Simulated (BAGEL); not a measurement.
# C2H6O2 (SMILES OCCO) at RI-MP2/6-31G(d) (density fitting with qzvpp-jkfit, spherical functions)

Aim: the energy change on altering one bond length of C2H6O2 at RI-MP2/6-31G* (density fitting with qzvpp-jkfit, spherical functions), from 2 runs. 

The results are computed with BAGEL 1.2.2.

2 further runs of the same task are left out: 2 set aside as unsound or not needed.

## Step 1: The system as given

C2H6O2: 10 atoms, total charge 0, spin state singlet. As SMILES, `OCCO`. Geometry: relaxed at PBE0-D4/def2-TZVP. This is a higher conformer, about 11 kJ/mol above the lowest found by a separate search.

Bond lengths: O1–C2 1.411 Å, C2–C3 1.514 Å, C3–O4 1.410 Å, O1–H5 0.959 Å, C2–H6 1.098 Å, C2–H7 1.101 Å, C3–H8 1.098 Å, C3–H9 1.092 Å, O4–H10 0.960 Å. Some angles: O1–C2–C3 107.6°, C2–C3–O4 111.8°, O1–C2–H6 112.0°, O1–C2–H7 111.2°, C3–C2–H6 109.0°, C3–C2–H7 109.3°, C2–O1–H5 108.9°, C2–C3–H8 109.3°, C2–C3–H9 109.4°, O4–C3–H8 112.0°.

## Step 2: The energy at RI-MP2/6-31G(d) (density fitting with qzvpp-jkfit, spherical functions)

mp2.json reads:

```json
{ "bagel": [

{
  "title": "molecule",
  "basis": "6-31gs.json",
  "df_basis": "qzvpp-jkfit",
  "angstrom": true,
  "geometry": [
    { "atom": "O", "xyz": [   -1.732000,    0.054800,   -0.233100 ] },
    { "atom": "C", "xyz": [   -0.380800,    0.456800,   -0.281400 ] },
    { "atom": "C", "xyz": [    0.425300,   -0.548600,    0.513500 ] },
    { "atom": "O", "xyz": [    1.797400,   -0.224600,    0.528400 ] },
    { "atom": "H", "xyz": [   -2.268700,    0.718300,   -0.670600 ] },
    { "atom": "H", "xyz": [   -0.233000,    1.454800,    0.151200 ] },
    { "atom": "H", "xyz": [   -0.009800,    0.482600,   -1.318200 ] },
    { "atom": "H", "xyz": [    0.244000,   -1.555600,    0.116200 ] },
    { "atom": "H", "xyz": [    0.091100,   -0.540900,    1.552900 ] },
    { "atom": "H", "xyz": [    2.149700,   -0.348800,   -0.356200 ] }
  ]
},
{ "title": "hf" },
{ "title": "mp2", "ncore": 4 }

]}
```

The basis set 6-31G* is read from a file made from the Basis Set Exchange's data (not shown).

On the command line:

```bash
BAGEL_NUM_THREADS=1 BAGEL mp2.json > mp2.out
```

The program printed:

```text
* using 1 threads per process

  ===============================================================
  ===============================================================

  *** Geometry ***

  { "atom" : "O", "xyz" : [     -3.273006,      0.103557,     -0.440495 ] },
  { "atom" : "C", "xyz" : [     -0.719608,      0.863227,     -0.531769 ] },
  { "atom" : "C", "xyz" : [      0.803701,     -1.036704,      0.970374 ] },
  { "atom" : "O", "xyz" : [      3.396594,     -0.424432,      0.998531 ] },
  { "atom" : "H", "xyz" : [     -4.287222,      1.357390,     -1.267250 ] },
  { "atom" : "H", "xyz" : [     -0.440306,      2.749174,      0.285727 ] },
  { "atom" : "H", "xyz" : [     -0.018519,      0.911982,     -2.491037 ] },
  { "atom" : "H", "xyz" : [      0.461093,     -2.939658,      0.219586 ] },
  { "atom" : "H", "xyz" : [      0.172154,     -1.022153,      2.934556 ] },
  { "atom" : "H", "xyz" : [      4.062344,     -0.659136,     -0.673120 ] },

  Number of auxiliary basis functions:      412

  Since a DF basis is specified, we compute 2- and 3-index integrals:
    o Being stored without compression. Storage requirement is 0.015 GB

  Number of basis functions:       68
  Number of electrons      :       34

    * METHOD: MOLECULE                             0.14

  *** RHF ***

  === Nuclear Repulsion ===
   130.7136694370

      * DIIS with orbital gradients will be used.

  === RHF iteration (6-31gs.json) ===
      0       -228.70565694          0.02492688           0.04
      1       -228.85770078          0.01356756           0.03
      2       -228.91703408          0.00203095           0.04
      3       -228.91855649          0.00041460           0.04
      4       -228.91861593          0.00008954           0.04
      5       -228.91862047          0.00002277           0.03
      6       -228.91862087          0.00000581           0.03
      7       -228.91862089          0.00000210           0.03
      8       -228.91862090          0.00000067           0.03
      9       -228.91862090          0.00000021           0.03
     10       -228.91862090          0.00000009           0.03
     11       -228.91862090          0.00000003           0.03
     12       -228.91862090          0.00000001           0.03
    * SCF iteration converged.

    * Permanent dipole moment:
           (    0.170741,    -0.393694,     0.873236) a.u.

    * METHOD: HF                                   0.54

  *** RHF ***

  === Nuclear Repulsion ===
   130.7136694370

      * DIIS with orbital gradients will be used.

  === RHF iteration (6-31gs.json) ===
      0       -228.91862090          0.00000000           0.03
    * SCF iteration converged.

    * Permanent dipole moment:
           (    0.170741,    -0.393694,     0.873236) a.u.

  === DF-MP2 calculation ===

    * freezing 4 orbitals
    * 3-index integral transformation done
    * assembly done

      MP2 correlation energy:   -0.6097763080      0.03

      MP2 total energy:       -229.5283972051

    * METHOD: MP2                                  0.10

  ===============================================================
```

It took 0.97 s on 1 thread of Arm Neoverse V2, shared host.

## Step 3: The distorted shape

input.json reads:

```json
{ "bagel": [

{
  "title": "molecule",
  "basis": "6-31gs.json",
  "df_basis": "qzvpp-jkfit",
  "angstrom": true,
  "geometry": [
    { "atom": "O", "xyz": [      -1.843291,       0.047061,       0.077916 ] },
    { "atom": "C", "xyz": [      -0.492091,       0.449061,       0.029616 ] },
    { "atom": "C", "xyz": [       0.314009,      -0.556339,       0.824516 ] },
    { "atom": "O", "xyz": [       1.686109,      -0.232339,       0.839416 ] },
    { "atom": "H", "xyz": [      -2.379991,       0.710561,      -0.359584 ] },
    { "atom": "H", "xyz": [      -0.344291,       1.447061,       0.462216 ] },
    { "atom": "H", "xyz": [      -0.009800,       0.482600,      -1.318200 ] },
    { "atom": "H", "xyz": [       0.132709,      -1.563339,       0.427216 ] },
    { "atom": "H", "xyz": [      -0.020191,      -0.548639,       1.863916 ] },
    { "atom": "H", "xyz": [       2.038409,      -0.356539,      -0.045184 ] }
  ]
},

{
  "title": "hf"
},

{
  "title": "mp2",
  "ncore": 4
}

]}
```

The basis set 6-31G* is read from a file made from the Basis Set Exchange's data (not shown).

On the command line:

```bash
BAGEL_NUM_THREADS=1 BAGEL input.json > input.out
```

The program printed:

```text
* using 1 threads per process

  ===============================================================
  ===============================================================

  *** Geometry ***

  { "atom" : "O", "xyz" : [     -3.483315,      0.088932,      0.147240 ] },
  { "atom" : "C", "xyz" : [     -0.929917,      0.848602,      0.055966 ] },
  { "atom" : "C", "xyz" : [      0.593391,     -1.051328,      1.558109 ] },
  { "atom" : "O", "xyz" : [      3.186284,     -0.439057,      1.586266 ] },
  { "atom" : "H", "xyz" : [     -4.497531,      1.342766,     -0.679515 ] },
  { "atom" : "H", "xyz" : [     -0.650616,      2.734549,      0.873462 ] },
  { "atom" : "H", "xyz" : [     -0.018519,      0.911982,     -2.491037 ] },
  { "atom" : "H", "xyz" : [      0.250784,     -2.954283,      0.807321 ] },
  { "atom" : "H", "xyz" : [     -0.038155,     -1.036777,      3.522291 ] },
  { "atom" : "H", "xyz" : [      3.852035,     -0.673761,     -0.085385 ] },

  Number of auxiliary basis functions:      412

  Since a DF basis is specified, we compute 2- and 3-index integrals:
    o Being stored without compression. Storage requirement is 0.015 GB

  Number of basis functions:       68
  Number of electrons      :       34

    * METHOD: MOLECULE                             0.14

  *** RHF ***

  === Nuclear Repulsion ===
   129.4807533848

      * DIIS with orbital gradients will be used.

  === RHF iteration (6-31gs.json) ===
      0       -228.65937436          0.02510274           0.03
      1       -228.81288237          0.01398078           0.03
      2       -228.87605712          0.00206147           0.03
      3       -228.87773409          0.00045137           0.03
      4       -228.87780901          0.00010953           0.03
      5       -228.87781652          0.00003032           0.03
      6       -228.87781725          0.00000862           0.03
      7       -228.87781730          0.00000307           0.03
      8       -228.87781731          0.00000097           0.03
      9       -228.87781731          0.00000038           0.03
     10       -228.87781731          0.00000012           0.03
     11       -228.87781731          0.00000005           0.03
     12       -228.87781731          0.00000002           0.03
     13       -228.87781731          0.00000001           0.03
    * SCF iteration converged.

    * Permanent dipole moment:
           (    0.271206,    -0.369773,     0.644526) a.u.

    * METHOD: HF                                   0.57

  *** RHF ***

  === Nuclear Repulsion ===
   129.4807533848

      * DIIS with orbital gradients will be used.

  === RHF iteration (6-31gs.json) ===
      0       -228.87781731          0.00000000           0.03
    * SCF iteration converged.

    * Permanent dipole moment:
           (    0.271206,    -0.369773,     0.644526) a.u.

  === DF-MP2 calculation ===

    * freezing 4 orbitals
    * 3-index integral transformation done
    * assembly done

      MP2 correlation energy:   -0.6152561299      0.03

      MP2 total energy:       -229.4930734362

    * METHOD: MP2                                  0.11

  ===============================================================
```

Run time: 0.99 s. Hardware: 1 thread of Arm Neoverse V2, shared host.

## Step 4: Outcome

Level: RI-MP2/6-31G* (density fitting with qzvpp-jkfit, spherical functions), 4 core orbitals frozen.

| quantity | value |
| --- | --- |
| first shape: total energy | -229.52840 Eh |
| first shape: correlation energy (4 core orbitals frozen) | -609.8 mEh |
| distorted shape: total energy | -229.49307 Eh |
| distorted shape: correlation energy (4 core orbitals frozen) | -615.3 mEh |
| energy change with the C2–H7 bond stretched from 1.101 to 1.432 Å | 0.961 eV |

**Reading.** With the C2–H7 bond stretched from 1.101 to 1.432 Å the energy rises by 0.96 eV (92.7 kJ/mol). The first shape isn't relaxed at this level, so the change isn't measured from a minimum.
